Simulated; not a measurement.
Born–Oppenheimer molecular dynamics of C2H7B (10 atoms, charge 0, multiplicity 1). It starts from a relaxed structure.

All numbers below come from an electronic-structure code, RKS PBE0-D4/def2-SVPD.

```json
{
 "ensemble": "NVT, Nosé–Hoover chain",
 "time step": "0.5 fs",
 "steps asked": "150",
 "set temperature": "300 K",
 "thermostat": "time constant 100 fs, chain length 1",
 "seed": "790501"
}
```

Frames 1 fs apart, positions in Å.

Velocities at 40 fs (Å/ps):

```
B 0.90 -0.32 0.34
C 3.54 1.24 4.61
H -2.36 15.03 -8.46
H -18.80 -5.65 -10.84
H 11.66 -8.96 6.41
H -3.66 6.13 -1.66
C -5.63 -1.54 -4.38
H 19.18 -3.39 -2.03
H 1.11 -9.04 5.62
H 8.21 12.92 4.49
```

```xyz
10
Properties=species:S:1:pos:R:3 time_fs=40 energy_less_start_eV=0.170 T=148
B -0.054 -0.079 0.058
C -0.004 0.103 1.584
H -0.908 0.491 2.060
H 0.133 -0.981 1.829
H 0.931 0.597 1.982
H 0.987 -0.314 -0.506
C -1.398 -0.021 -0.795
H -1.332 -0.980 -1.362
H -2.344 0.036 -0.181
H -1.341 0.722 -1.640
10
Properties=species:S:1:pos:R:3 time_fs=41 energy_less_start_eV=0.184 T=136
B -0.053 -0.079 0.058
C 0.000 0.104 1.589
H -0.911 0.506 2.053
H 0.114 -0.986 1.820
H 0.939 0.586 1.987
H 0.984 -0.308 -0.509
C -1.404 -0.023 -0.799
H -1.315 -0.983 -1.363
H -2.340 0.027 -0.179
H -1.334 0.734 -1.631
10
Properties=species:S:1:pos:R:3 time_fs=42 energy_less_start_eV=0.177 T=143
B -0.053 -0.078 0.058
C 0.005 0.105 1.593
H -0.912 0.519 2.046
H 0.093 -0.989 1.815
H 0.939 0.571 1.989
H 0.982 -0.304 -0.514
C -1.408 -0.025 -0.803
H -1.304 -0.984 -1.363
H -2.330 0.019 -0.184
H -1.329 0.742 -1.615
10
Properties=species:S:1:pos:R:3 time_fs=43 energy_less_start_eV=0.168 T=151
B -0.054 -0.076 0.057
C 0.010 0.106 1.598
H -0.911 0.531 2.041
H 0.071 -0.989 1.814
H 0.934 0.554 1.990
H 0.981 -0.300 -0.520
C -1.412 -0.028 -0.807
H -1.298 -0.984 -1.361
H -2.317 0.013 -0.195
H -1.326 0.749 -1.593
10
Properties=species:S:1:pos:R:3 time_fs=44 energy_less_start_eV=0.172 T=148
B -0.056 -0.074 0.056
C 0.014 0.107 1.603
H -0.907 0.542 2.037
H 0.048 -0.988 1.817
H 0.929 0.537 1.991
H 0.982 -0.298 -0.528
C -1.414 -0.031 -0.811
H -1.299 -0.983 -1.361
H -2.307 0.007 -0.208
H -1.326 0.755 -1.569
10
Properties=species:S:1:pos:R:3 time_fs=45 energy_less_start_eV=0.179 T=142
B -0.058 -0.070 0.054
C 0.018 0.107 1.607
H -0.899 0.550 2.033
H 0.024 -0.986 1.825
H 0.926 0.522 1.994
H 0.983 -0.297 -0.537
C -1.414 -0.034 -0.815
H -1.305 -0.982 -1.362
H -2.303 0.003 -0.221
H -1.328 0.763 -1.545
10
Properties=species:S:1:pos:R:3 time_fs=46 energy_less_start_eV=0.164 T=157
B -0.060 -0.066 0.052
C 0.021 0.107 1.610
H -0.889 0.558 2.032
H 0.001 -0.983 1.836
H 0.931 0.509 2.001
H 0.982 -0.296 -0.547
C -1.412 -0.039 -0.817
H -1.317 -0.982 -1.366
H -2.308 -0.001 -0.230
H -1.331 0.775 -1.525
10
Properties=species:S:1:pos:R:3 time_fs=47 energy_less_start_eV=0.126 T=194
B -0.063 -0.061 0.050
C 0.023 0.107 1.612
H -0.877 0.565 2.032
H -0.023 -0.980 1.851
H 0.944 0.500 2.012
H 0.980 -0.295 -0.556
C -1.409 -0.044 -0.819
H -1.333 -0.983 -1.373
H -2.321 -0.003 -0.237
H -1.336 0.791 -1.509
10
Properties=species:S:1:pos:R:3 time_fs=48 energy_less_start_eV=0.092 T=227
B -0.066 -0.056 0.048
C 0.024 0.105 1.613
H -0.865 0.574 2.035
H -0.046 -0.976 1.870
H 0.961 0.493 2.026
H 0.976 -0.293 -0.564
C -1.404 -0.049 -0.820
H -1.352 -0.985 -1.386
H -2.339 -0.004 -0.242
H -1.342 0.810 -1.499
10
Properties=species:S:1:pos:R:3 time_fs=49 energy_less_start_eV=0.084 T=236
B -0.069 -0.050 0.046
C 0.025 0.104 1.614
H -0.854 0.584 2.042
H -0.068 -0.971 1.891
H 0.978 0.486 2.040
H 0.969 -0.291 -0.571
C -1.399 -0.054 -0.820
H -1.374 -0.988 -1.403
H -2.357 -0.005 -0.248
H -1.348 0.829 -1.491
10
Properties=species:S:1:pos:R:3 time_fs=50 energy_less_start_eV=0.096 T=226
B -0.071 -0.045 0.043
C 0.026 0.102 1.613
H -0.845 0.597 2.051
H -0.089 -0.966 1.913
H 0.992 0.477 2.052
H 0.959 -0.287 -0.576
C -1.393 -0.060 -0.819
H -1.397 -0.988 -1.423
H -2.370 -0.006 -0.256
H -1.355 0.844 -1.485
10
Properties=species:S:1:pos:R:3 time_fs=51 energy_less_start_eV=0.108 T=215
B -0.074 -0.040 0.042
C 0.027 0.100 1.613
H -0.836 0.613 2.062
H -0.108 -0.960 1.936
H 0.998 0.465 2.061
H 0.948 -0.282 -0.580
C -1.388 -0.065 -0.818
H -1.421 -0.986 -1.446
H -2.375 -0.007 -0.267
H -1.362 0.853 -1.478
```

Of the whole run (75 fs, mean temperature of the second half 181 K): The conserved energy stayed within 0.13 meV per atom of its start (net change 0.077 meV per atom), so the integration is sound. The mean temperature of the second half is 40 % below the set value. A run of 0.075 ps of so small a system gives no equilibrium averages.

Run time: 3.8 min on 2 threads of Intel(R) Xeon(R) Platinum 8488C (Sapphire Rapids), with other jobs on the host, peak memory 0.26 GiB.
